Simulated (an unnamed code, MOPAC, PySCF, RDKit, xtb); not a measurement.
Complex: NH3 (SMILES N) (first 4 atoms) with NH3 (SMILES N); geometry from B3LYP-D3(BJ)/def2-TZVP, rigid monomers moved along the line of their centres of mass till H2···N5 is 2.01 Å.
(charge 0, multiplicity 1):
```xyz
8

N     -0.2029    -0.0362     0.2507
H      0.0198     0.1317     1.2308
H      0.6132    -0.4550    -0.1813
H     -0.3397     0.8660    -0.1911
N     -0.0836     0.0710     3.2421
H     -0.9062    -0.5192     3.1852
H      0.6160    -0.4306     3.7771
H     -0.3367     0.8981     3.7704
```

Counterpoise-corrected where a basis set is named; no monomer relaxation. Rows marked so take none. RDKit's UFF carries no charges.

Cores are frozen in the correlated methods. CBS: X⁻³ extrapolation of the correlation energy, Hartree–Fock from the larger set. Rows in 6-31G* carry no dispersion term and start afresh at each structure (6-31G* with six Cartesian d functions). The state reached by PM7 isn't checked; PM7 holds dispersion and hydrogen-bond terms.

Codes used: unnamed code; MOPAC for PM7 (differences of heats of formation); PySCF for 6-31G* rows; RDKit for the force fields; xtb for the GFN methods.

```
level                                  interaction energy (meV)
-------------------------------------  ------------------------
MMFF94                                                   -128.2
UFF                                                       674.4
GFN-FF                                                   -214.8
PM7                                                      -209.7
B3LYP/6-31G*                                             -125.2
M06-2X/6-31G* (no counterpoise)                          -198.2
wB97M-V/def2-TZVPPD                                      -100.0
CCSD(T)/aug-cc-pVDZ                                       -67.8
CCSD(T)/CBS(aug-cc-pVDZ, aug-cc-pVTZ)                         ?
```

**Question.** Complete the blanks.

**Answer.** 
- CCSD(T)/CBS(aug-cc-pVDZ, aug-cc-pVTZ), interaction energy (meV): -106.3
